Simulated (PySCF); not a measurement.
Species: C3H6O2.
Numbering: `[OH:1][CH:2]1[CH2:3][O:4][CH2:5]1` (hydrogens: H6 on O1; H7 on C2; H8, H9 on C3; H10, H11 on C5)

Cartesian coordinates in Å at the PBE0-D3(BJ)/def2-SVP level; atoms count from 1:
```xyz
11
C3H6O2 angstrom
O     -0.7396    1.6035    0.4443
C      0.0163    0.4532    0.5927
C      1.2120    0.1911   -0.3383
O      0.7553   -1.1296   -0.6091
C     -0.4936   -0.8837    0.0283
H     -0.9859    1.6881   -0.4840
H      0.2856    0.3885    1.6575
H      1.1990    0.8417   -1.2368
H      2.2255    0.2121    0.0968
H     -0.7725   -1.6773    0.7420
H     -1.3245   -0.7494   -0.6941
```

Linear response at PBE0/def2-SVPD (PySCF, frozen core in the response, non-relativistic). Geometry: PBE0-D3(BJ)/def2-SVP, one conformer, isolated molecule.

Static isotropic polarisability: 44.08 au (6.53 Å³), principal values 40.4, 44.8, 47.1 au.

Question: What is the polarisability at 1064 nm and at the sodium D line?

Answer: 44.37 au at 1064 nm (+0.6 %), 45.03 au at 589.3 nm (+2.2 %). The rise at 589.3 nm is 3.34 times that at 1064 nm; a pure ω² law gives 3.26. The lowest singlet lies at 180 nm, shorter than both wavelengths.

Question: What is the isotropic C6 coefficient between two such molecules, C6 = (3/π)∫α(iω)² dω?

Answer: 923.3 au (Eh·bohr⁶) by a ten-point quadrature over imaginary frequencies, which is 552 eV·Å⁶ or 53.2 J·nm⁶/mol.

Question: Which effective excitation energy ω̄ makes London's formula C6 = (3/4)α²ω̄ exact here?

Answer: ω̄ = 4·C6/(3α²) = 0.634 Eh = 17.2 eV. A one-pole form α(ω) = α/(1 − ω²/ω̄²) fitted to the 1064 nm value gives 14.5 eV. London's choice of the ionisation energy (9.88 eV, ΔSCF at the same level) gives C6 = 529 au, 43 % too low.

Question: How anisotropic is the static polarisability, by Δα² = ½[(α1 − α2)² + (α2 − α3)² + (α3 − α1)²]?

Answer: Δα = 5.9 au, or 0.13 of the isotropic value.

Question: What does −C6/R⁶ come to at R = 8 Å between centres?

Answer: -200 J/mol. This is the leading, orientation-averaged term; C8 and higher terms are left out.

Question: How many electrons N does the Slater–Kirkwood formula C6 = (3/4)·√N·α^(3/2) need to give this C6?

Answer: N = (4·C6/3)²/α³ = 17.7; the species has 40 electrons in all.

Rough CPU time on one thread of a shared machine: about 50 s (grids of density and orbitals included). This is the whole response run at PBE0/def2-SVPD, SCF included.

Cost: of two timed runs behind this (TDDFT PBE0/def2-SVPD; inputs of 11 atoms), the shorter took 43 s of wall time and the longer 53 s, on one thread (processor not recorded).
